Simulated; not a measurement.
Elastic constant C11 (GPa) of solids drawn from the class of elemental solids other than molecular ones, at two levels: PBE (plane waves, PAW), and LDA (plane waves, PAW).

| solid | PBE | LDA | shift (%) |
|---|---|---|---|
| bcc Ba | 11.9 | 14.2 | +19.3 |
| hcp Be | 321.4 | 340.6 | +6.0 |
| fcc Ca | 22.4 | 23.9 | +6.7 |
| hcp Hf | 180 | 193 | +7.2 |
| hcp Zr | 143.5 | 140.6 | -2.0 |
| hcp Sc | 101 | 114 | +12.9 |
| fcc Cu | 178 | 235 | +32 |
| diamond | 1051 | 1105 | +5.1 |
| bcc Li | 15.5 | 16.4 | +5.8 |

The shifts run from -2.0 % to +32 %, with a median of +6.7 %.

Over all 9 rows LDA is the larger in 8.

The program's runs of these crystals have no spin polarisation.

Spin–orbit coupling is left out, also for the solids with elements from indium on (bcc Ba, hcp Hf); its size isn't shown.

Each level is taken at its own relaxed cell. The program's density-functional and Hartree–Fock values are scalar-relativistic unless marked +SOC, with PAW data made under PBE.
